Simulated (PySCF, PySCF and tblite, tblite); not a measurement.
# C3H3ClO2: a path driven as rotation about a bond, and NMR exchange

Aim: the barrier and rate of rotation about a bond in C3H3ClO2 (`O=C/C(Cl)=C\O`), and what it does to NMR lines.

Computed with tblite 0.8.0 (tight binding) and PySCF 2.14.0 (DFT, with response routines of our own); each step states its level. Atoms count from 0 throughout.

### 1 The starting structure

9 atoms, charge 0, multiplicity 1; geometry from: force field or distance geometry start.

Bonds of the start (Å): C1–C2 1.47, C1–H6 1.10, C2–C4 1.35, C2–Cl3 1.73, C4–H7 1.09, C4–O5 1.37, O0–C1 1.23, O5–H8 0.99.

### 2 GFN2-xTB relaxation, start minimum

Job settings and geometry (Å):

```
{"job": {"xc": "GFN2-xTB", "basis": "xTB", "kind": "relax"}, "charge": 0, "multiplicity": 1}
O      0.488800    -1.798400    -0.000400
C      0.945400    -0.761100    -0.487400
C      0.319700     0.555000    -0.293600
Cl     1.086300     1.915700    -1.034700
C     -0.823600     0.694200     0.411200
O     -1.524500    -0.313900     1.020800
H      1.880300    -0.768200    -1.074600
H     -1.315300     1.649900     0.563400
H     -1.043600    -1.167200     0.870200
```

Started as:

```console
$ OMP_NUM_THREADS=1 python ens_run.py task.json out
```

This one command runs the whole study; its stages follow in the order run.

The program printed:

```text
step      E/eV     max force
  0    -560.36956    2.107
  1    -560.43279    1.500
  2    -560.45441    0.393
  3    -560.45902    0.232
  4    -560.46226    0.173
  5    -560.46532    0.186
  6    -560.46684    0.142
  7    -560.46926    0.146
  8    -560.47037    0.095
  9    -560.47096    0.094
 10    -560.47144    0.074
 11    -560.47203    0.080
 12    -560.47256    0.073
 13    -560.47297    0.078
 14    -560.47328    0.063
 15    -560.47353    0.054
 16    -560.47367    0.035
 17    -560.47371    0.016
 18    -560.47374    0.013
 19    -560.47375    0.012
 20    -560.47376    0.008
 21    -560.47377    0.005
 22    -560.47377    0.004
 23    -560.47377    0.004
 24    -560.47377    0.002
```

Gain 0.104 eV; displacement 0.04 Å root mean square.

### 3 Relaxed scan, rotation

Job settings and geometry (Å):

```
{"job": {"xc": "GFN2-xTB", "basis": "xTB", "coordinate": [["t", [0, 1, 2, 3], 0.25], ["t", [0, 1, 2, 4], 0.25], ["t", [6, 1, 2, 3], 0.25], ["t", [6, 1, 2, 4], 0.25]], "kind": "drive"}, "charge": 0, "multiplicity": 1}
O      0.453335    -1.779699     0.013416
C      0.921473    -0.757045    -0.463082
C      0.310349     0.536421    -0.293447
Cl     1.069748     1.911859    -1.017802
C     -0.838811     0.682110     0.419619
O     -1.472030    -0.310100     0.996730
H      1.847989    -0.776276    -1.054588
H     -1.306661     1.651037     0.553638
H     -0.971830    -1.152313     0.820335
```

The program printed:

```text
point  coordinate     E/eV
  0    -75.700     -560.43352
  1    -61.300     -560.31946
  2    -46.500     -560.15384
  3    -31.200     -559.99000
  4    -15.800     -559.86709
  5     -0.300     -559.80001
  6     15.300     -559.79640
  7     30.700     -559.85103
  8     45.700     -559.93224
  9     60.600     -560.00699
 10     75.300     -560.05372
 11     90.000     -560.07097
```

The highest point is number 6, 14.7 kcal/mol above the first.

### 4 Nudged elastic band, leg 1

The job, as its differences from that of step 3:

```diff
@@ -1,2 +1,2 @@
-{"job": {"xc": "GFN2-xTB", "basis": "xTB", "coordinate": [["t", [0, 1, 2, 3], 0.25], ["t", [0, 1, 2, 4], 0.25], ["t", [6, 1, 2, 3], 0.25], ["t", [6, 1, 2, 4], 0.25]], "kind": "drive"}, "charge": 0, "multiplicity": 1}
+{"job": {"xc": "GFN2-xTB", "basis": "xTB", "kind": "neb"}, "charge": 0, "multiplicity": 1}
 O      0.453335    -1.779699     0.013416
```

The program printed:

```text
image   E - E0 / eV
  0       0.0000
  1       0.1966
  2       0.5105
  3       0.6823
  4       0.6169
  5       0.4620
  6       0.4025
```

The highest point is number 3, 15.7 kcal/mol above the first.

### 5 Saddle search, leg 1

Job settings and geometry (Å):

```
{"job": {"xc": "GFN2-xTB", "basis": "xTB", "kind": "saddle"}, "charge": 0, "multiplicity": 1}
O      0.684957    -1.640376    -1.388546
C      0.928505    -0.811933    -0.560528
C      0.182176     0.470547    -0.375658
Cl     0.784347     1.704072    -1.437897
C     -0.801486     0.719495     0.483878
O     -1.340794    -0.163984     1.344287
H      1.784505    -0.926420     0.137296
H     -1.264427     1.692451     0.559793
H     -0.957783    -1.043852     1.237376
```

The program printed:

```text
step      E/eV     max force
  0    -559.79145   0.0530
  1    -559.78986   0.0872
  2    -559.78994   0.0024
lowest wavenumbers (cm-1): -190.4 146.2 195.5 234.4 270.5 436.5
```

Point group C1; 1 imaginary mode, 190i cm⁻¹, carried by H6, O0, C1. Steps downhill from it reached both ends.

### 6 Shieldings, start: BHandHLYP/pcSseg-1

Job settings and geometry (Å):

```
{"job": {"kind": "nmr", "xc": "BHandHLYP", "basis": "pcSseg-1", "pop": false}, "charge": 0, "multiplicity": 1}
O      0.453335    -1.779699     0.013416
C      0.921473    -0.757045    -0.463082
C      0.310349     0.536421    -0.293447
Cl     1.069748     1.911859    -1.017802
C     -0.838811     0.682110     0.419619
O     -1.472030    -0.310100     0.996730
H      1.847989    -0.776276    -1.054588
H     -1.306661     1.651037     0.553638
H     -0.971830    -1.152313     0.820335
```

The program printed:

```text
coarse grid: 8920 points
cycle   1  E = -726.3540320430  dE =  1.231e+00  |g| = 8.733e-01  |ddm| = 2.850e+00
cycle   2  E = -726.1592174621  dE =  1.948e-01  |g| = 1.355e+00  |ddm| = 1.749e+00
cycle   3  E = -726.5050407584  dE = -3.458e-01  |g| = 9.899e-02  |ddm| = 1.255e+00
cycle   4  E = -726.5065985812  dE = -1.558e-03  |g| = 6.392e-02  |ddm| = 1.133e-01
cycle   5  E = -726.5073398246  dE = -7.412e-04  |g| = 1.074e-02  |ddm| = 4.820e-02
cycle   6  E = -726.5073699038  dE = -3.008e-05  |g| = 5.202e-03  |ddm| = 1.677e-02
cycle   7  E = -726.5073763594  dE = -6.456e-06  |g| = 1.535e-03  |ddm| = 6.108e-03
final grid: 83904 points
cycle   8  E = -726.5465278819  dE = -1.233e-05  |g| = 3.373e-03  |ddm| = 1.066e-02
cycle   9  E = -726.5465264023  dE =  1.480e-06  |g| = 4.556e-03  |ddm| = 6.018e-03
cycle  10  E = -726.5465306185  dE = -4.216e-06  |g| = 4.499e-04  |ddm| = 3.732e-03
cycle  11  E = -726.5465306769  dE = -5.843e-08  |g| = 2.513e-04  |ddm| = 6.319e-04
cycle  12  E = -726.5465306971  dE = -2.023e-08  |g| = 6.714e-05  |ddm| = 3.890e-04
cycle  13  E = -726.5465306988  dE = -1.633e-09  |g| = 4.267e-05  |ddm| = 1.030e-04
cycle  14  E = -726.5465306992  dE = -4.695e-10  |g| = 8.459e-06  |ddm| = 6.119e-05
converged SCF energy = -726.5465306992

GIAO shielding tensors (ppm)
atom      isotropic    diamagn.    paramagn.     s11        s22        s33       span
  0 O     -211.248     402.499    -613.748   -650.452   -344.108    360.816   1011.268
  1 C      -16.862     243.068    -259.931   -103.282    -31.547     84.242    187.523
  2 C       67.877     261.366    -193.489    -34.446    114.081    123.995    158.441
  3 Cl     855.454    1146.647    -291.194    721.825    755.196   1089.341    367.516
  4 C        7.914     246.275    -238.361    -94.131     18.348     99.525    193.655
  5 O      172.614     391.999    -219.385     33.497    164.996    319.348    285.851
  6 H       22.579      27.551      -4.972     19.846     21.838     26.053      6.207
  7 H       24.187      28.402      -4.215     20.782     23.200     28.579      7.796
  8 H       19.057      30.590     -11.533      7.595     18.637     30.937     23.342
```

Run time: 5.8 s. Hardware: 1 thread of Intel Xeon 6975P-C, shared host; peak memory 0.59 GiB.

This run: HOMO -8.30 eV, LUMO -1.05 eV; dipole 1.19 D.

### 7 Shieldings, saddle of leg 1: BHandHLYP/pcSseg-1

Job settings and geometry (Å):

```
{"job": {"kind": "nmr", "xc": "BHandHLYP", "basis": "pcSseg-1", "pop": false}, "charge": 0, "multiplicity": 1}
O      0.712638    -1.618845    -1.418678
C      0.924603    -0.813194    -0.560868
C      0.181658     0.471683    -0.379955
Cl     0.768989     1.701496    -1.454255
C     -0.796792     0.721815     0.485932
O     -1.331537    -0.162344     1.348502
H      1.746018    -0.953936     0.173868
H     -1.263586     1.693140     0.560119
H     -0.941992    -1.039815     1.245335
```

The program printed:

```text
coarse grid: 8920 points
cycle   1  E = -726.3044409724  dE =  1.193e+00  |g| = 9.117e-01  |ddm| = 2.888e+00
cycle   2  E = -726.0837526026  dE =  2.207e-01  |g| = 1.447e+00  |ddm| = 1.750e+00
cycle   3  E = -726.4721321788  dE = -3.884e-01  |g| = 9.241e-02  |ddm| = 1.226e+00
cycle   4  E = -726.4734443614  dE = -1.312e-03  |g| = 6.254e-02  |ddm| = 9.934e-02
cycle   5  E = -726.4741623017  dE = -7.179e-04  |g| = 1.000e-02  |ddm| = 4.906e-02
cycle   6  E = -726.4741878938  dE = -2.559e-05  |g| = 3.913e-03  |ddm| = 1.601e-02
cycle   7  E = -726.4741913589  dE = -3.465e-06  |g| = 1.457e-03  |ddm| = 5.391e-03
final grid: 83904 points
cycle   8  E = -726.5144897217  dE = -9.720e-06  |g| = 3.044e-03  |ddm| = 9.006e-03
cycle   9  E = -726.5144878910  dE =  1.831e-06  |g| = 4.411e-03  |ddm| = 5.560e-03
cycle  10  E = -726.5144917949  dE = -3.904e-06  |g| = 3.167e-04  |ddm| = 3.414e-03
cycle  11  E = -726.5144918150  dE = -2.016e-08  |g| = 1.929e-04  |ddm| = 3.844e-04
cycle  12  E = -726.5144918228  dE = -7.747e-09  |g| = 4.267e-05  |ddm| = 2.252e-04
cycle  13  E = -726.5144918233  dE = -4.680e-10  |g| = 2.244e-05  |ddm| = 5.227e-05
converged SCF energy = -726.5144918233

GIAO shielding tensors (ppm)
atom      isotropic    diamagn.    paramagn.     s11        s22        s33       span
  0 O     -461.664     397.188    -858.851  -1225.990   -530.330    371.328   1597.318
  1 C      -10.448     245.754    -256.202   -113.325    -17.952     99.933    213.257
  2 C       69.285     260.628    -191.343    -23.082    104.643    126.293    149.375
  3 Cl     806.439    1146.072    -339.633    642.978    729.896   1046.443    403.466
  4 C       33.256     246.804    -213.548    -68.757     60.007    108.518    177.276
  5 O      229.739     389.450    -159.711    171.201    225.001    293.014    121.812
  6 H       21.626      27.860      -6.233     19.810     20.565     24.503      4.693
  7 H       25.096      28.647      -3.551     22.145     24.360     28.783      6.637
  8 H       27.818      32.680      -4.861     20.355     27.464     35.636     15.281
```

Wall time 7.4 s (1 thread of Intel Xeon 6975P-C, shared host); peak memory 0.64 GiB.

Key values: HOMO -8.28 eV, LUMO -0.72 eV; dipole 2.36 D.

Orbitals, density, ELF and potential are computed afterwards from the orbital file.

Frontier orbitals at BHandHLYP/pcSseg-1, with the share of their density that lies nearest to each atom:

| orbital | energy (eV) | lies on |
| --- | --- | --- |
| HOMO | -8.28 | C2 31 %; Cl3 25 %; C4 21 % |
| LUMO | -0.72 | C1 32 %; O0 28 %; H6, H8 about 9 % each |

ELF in a plane through or near 7 of the atoms.

Ten even steps from ' ' (0.00) to '@' (1.00):
```
                                                        
                                                        
                      ..::::::....                      
                    ::++########**++==--..              
                    --##%%@@++--++%%%%**--..            
                    ..**%%%%==##==%%@@%%==::            
          ==%%%%++..  ..==##--::--%%%%**::              
        ::@@@@@@@@@@==..--++%%##++..                    
        --@@@@@@@@@@****##::++--**--..::....            
          ..--**##--@@::%%**--%%@@----++++--::          
              ..==**====++==++%%**##++====--::..        
          ==**%%**==**==..    --====++==::::::..        
        ..++%%@@++--**%%##--  ..--==--::....::          
          --++******%%@@@@%%      ..                    
            ..::..::++%%%%##                            
                      ....                              
                                                        
                                                        
                                                        
                                                        
```
The map spans 9.2 Å across and 9.8 Å up, centred on the molecule. Atoms in the plane (x, y in Å): C1 (1.3, -0.2), C2 (0.1, 0.6), Cl3 (0.5, 2.3), C4 (-1.2, 0.2), O5 (-1.6, -1.1), H7 (-2.0, 0.9), H8 (-0.8, -1.7).

On the surface of density 0.002 e/bohr³ the electrostatic potential runs from -1.36 V near O0 to 2.90 V near H8.

### 8 Shieldings, end: BHandHLYP/pcSseg-1

Job settings and geometry (Å):

```
{"job": {"kind": "nmr", "xc": "BHandHLYP", "basis": "pcSseg-1", "pop": false}, "charge": 0, "multiplicity": 1}
O      1.615898    -1.110075    -1.525007
C      0.854848    -0.832102    -0.637999
C      0.143776     0.428358    -0.477129
Cl     0.441204     1.628606    -1.692317
C     -0.709854     0.727300     0.524123
O     -1.072055    -0.045505     1.543577
H      0.633159    -1.569663     0.167085
H     -1.192727     1.695742     0.561571
H     -0.646315    -0.914480     1.518991
```

The program printed:

```text
coarse grid: 8920 points
cycle   1  E = -726.3025994372  dE =  1.241e+00  |g| = 9.330e-01  |ddm| = 2.896e+00
cycle   2  E = -726.0269060658  dE =  2.757e-01  |g| = 1.536e+00  |ddm| = 2.707e+00
cycle   3  E = -726.4857556042  dE = -4.588e-01  |g| = 1.133e-01  |ddm| = 1.984e+00
cycle   4  E = -726.4874460873  dE = -1.690e-03  |g| = 8.042e-02  |ddm| = 1.219e-01
cycle   5  E = -726.4885499953  dE = -1.104e-03  |g| = 1.161e-02  |ddm| = 7.068e-02
cycle   6  E = -726.4885869156  dE = -3.692e-05  |g| = 6.247e-03  |ddm| = 2.116e-02
cycle   7  E = -726.4885965398  dE = -9.624e-06  |g| = 2.075e-03  |ddm| = 9.754e-03
final grid: 83904 points
cycle   8  E = -726.5289370684  dE = -9.775e-06  |g| = 3.862e-03  |ddm| = 9.885e-03
cycle   9  E = -726.5289342449  dE =  2.824e-06  |g| = 5.601e-03  |ddm| = 7.191e-03
cycle  10  E = -726.5289404065  dE = -6.162e-06  |g| = 4.223e-04  |ddm| = 4.919e-03
cycle  11  E = -726.5289404501  dE = -4.362e-08  |g| = 2.188e-04  |ddm| = 5.244e-04
cycle  12  E = -726.5289404630  dE = -1.285e-08  |g| = 6.362e-05  |ddm| = 4.507e-04
cycle  13  E = -726.5289404643  dE = -1.342e-09  |g| = 3.560e-05  |ddm| = 1.001e-04
cycle  14  E = -726.5289404647  dE = -3.279e-10  |g| = 8.941e-06  |ddm| = 7.377e-05
converged SCF energy = -726.5289404647

GIAO shielding tensors (ppm)
atom      isotropic    diamagn.    paramagn.     s11        s22        s33       span
  0 O     -319.654     395.026    -714.680   -948.764   -422.626    412.429   1361.193
  1 C        9.285     245.300    -236.015    -99.690     19.634    107.911    207.601
  2 C       62.265     259.422    -197.157    -15.448     86.627    115.617    131.065
  3 Cl     832.560    1146.404    -313.844    685.803    753.324   1058.552    372.749
  4 C       16.147     247.628    -231.481    -95.134     41.543    102.030    197.164
  5 O      216.046     388.980    -172.934    125.205    208.416    314.518    189.313
  6 H       22.064      30.030      -7.966     18.966     23.016     24.211      5.245
  7 H       24.289      28.450      -4.161     20.875     22.649     29.344      8.468
  8 H       25.554      32.266      -6.713     17.841     24.825     33.995     16.154
```

It took 5.7 s on 1 thread of Intel Xeon 6975P-C, shared host; peak memory 0.58 GiB.

Key values: HOMO -8.44 eV, LUMO -0.89 eV; dipole 3.83 D.

### 9 Kinetics and line shapes

Job settings and geometry (Å):

```
{"job": {"smiles": "O=CC(Cl)=CO", "charge": 0, "mult": 1, "motion": "rotation", "what": "diene or enone", "atoms": [1, 2], "drives": [{"terms": [["t", [0, 1, 2, 3], 0.25], ["t", [0, 1, 2, 4], 0.25], ["t", [6, 1, 2, 3], 0.25], ["t", [6, 1, 2, 4], 0.25]], "by": 180, "n": 12}], "study": "path", "level": {"kind": "nmr", "xc": "BHandHLYP", "basis": "pcSseg-1"}, "fields": [300, 500, 900], "first": 4, "seed": 831, "kind": "path"}, "charge": 0, "multiplicity": 1}
O      0.453335    -1.779699     0.013416
C      0.921473    -0.757045    -0.463082
C      0.310349     0.536421    -0.293447
Cl     1.069748     1.911859    -1.017802
C     -0.838811     0.682110     0.419619
O     -1.472030    -0.310100     0.996730
H      1.847989    -0.776276    -1.054588
H     -1.306661     1.651037     0.553638
H     -0.971830    -1.152313     0.820335
```

The program printed:

```text
stationary points (kcal/mol above the start)
  n  kind          group   xTB      DFT    lowest mode
  0  minimum      Cs       0.00     0.00     215.3
  1  saddle       C1      15.77    20.27    -190.4
  2  minimum      Cs       9.28    11.16     129.6

GFN2-xTB energies: T/K, barrier G, reaction G (kcal/mol), k forward, k back (1/s)
 150.00    15.05     8.82    7.5e-10   5.39e+03
 200.00    14.99     8.73   0.000347    1.2e+06
 250.00    14.94     8.63      0.906   3.14e+07
 298.15    14.90     8.52        150   2.62e+08
 350.00    14.85     8.40   7.73e+03   1.35e+09
 400.00    14.82     8.27   1.33e+05   4.42e+09
 500.00    14.77     8.02   7.28e+06   2.34e+10

BHandHLYP/pcSseg-1 + D3(BJ) energies: T/K, barrier G, reaction G (kcal/mol), k forward, k back (1/s)
 150.00    19.54    10.71    2.1e-16      0.836
 200.00    19.49    10.61   4.22e-09   1.67e+03
 250.00    19.44    10.51   0.000106   1.63e+05
 298.15    19.39    10.40     0.0755   3.18e+06
 350.00    19.35    10.28         12   3.15e+07
 400.00    19.32    10.16        464   1.65e+08
 500.00    19.27     9.90   7.88e+04   1.68e+09
```

Barriers by level (kcal/mol; entropies in cal/(mol K)). Zero-point and thermal terms come from xTB in every row. ΔG‡ leaves symmetry out; the rate counts equivalent paths (a factor of 2); effective ΔG‡, where given, is the barrier that would give that rate by Eyring's equation alone:

| level | ΔE‡ | with zero-point | ΔH‡ | ΔS‡ | ΔG‡ (298 K) | ΔE of reaction | k at 298 K (1/s) | effective ΔG‡ |
| --- | --- | --- | --- | --- | --- | --- | --- | --- |
| GFN2-xTB | 15.77 | 15.16 | 15.21 | 1.0 | 14.90 | 9.28 | 1.5e+02 | 14.49 |
| BHandHLYP/pcSseg-1 + D3(BJ) | 20.27 | 19.66 | 19.70 | 1.0 | 19.39 | 11.16 | 0.075 | 18.98 |

Sites that the driver pairs across this motion, and where their lines would merge (no couplings; faster rotations or exchange between molecules can average them sooner):

| nucleus | sites: shielding (ppm) | proton frequency (MHz) | spread (Hz) | coalescence (K) | lines at 298 K |
| --- | --- | --- | --- | --- | --- |
| ¹⁷O | O0: -211.2; O0 (end): -319.7 | 900 | 13232 | not given | – |
| ¹³C | C1: -16.9; C1 (end): 9.3 | 900 | 5918 | not given | – |
| ¹H | H8: 19.06; H8 (end): 25.55 | 900 | 5848 | not given | – |
| ¹⁷O | O5: 172.6; O5 (end): 216.0 | 900 | 5301 | not given | – |
| ¹³C | C4: 7.9; C4 (end): 16.1 | 900 | 1864 | not given | – |
| ¹³C | C2: 67.9; C2 (end): 62.3 | 900 | 1270 | not given | – |
| ¹H | H6: 22.58; H6 (end): 22.06 | 900 | 463 | not given | – |
| ¹H | H7: 24.19; H7 (end): 24.29 | 900 | 92 | not given | – |

A dash: the driver gave no coalescence for this row (it judged the minor form too scarce).

Rows that set an atom against itself at the end compare its shielding in the two forms.

Lines of quadrupolar nuclei are broad, so their coalescence could hardly be seen.

### 10 What came out

| quantity | value |
| --- | --- |
| barrier (BHandHLYP/pcSseg-1 + D3(BJ)) | ΔE‡ 20.3, ΔG‡(298 K) 19.4 kcal/mol |
| barrier (GFN2-xTB) | ΔE‡ 15.8 kcal/mol |
| rate at 298 K | 0.075 s⁻¹ |
| end of the path | 11.2 kcal/mol from the start |

DFT puts the top 20.3 kcal/mol above the start (xTB: 15.8); the rate from the DFT barrier is 0.075 s⁻¹ at 298 K. An error of 1.4 kcal/mol changes that rate tenfold.
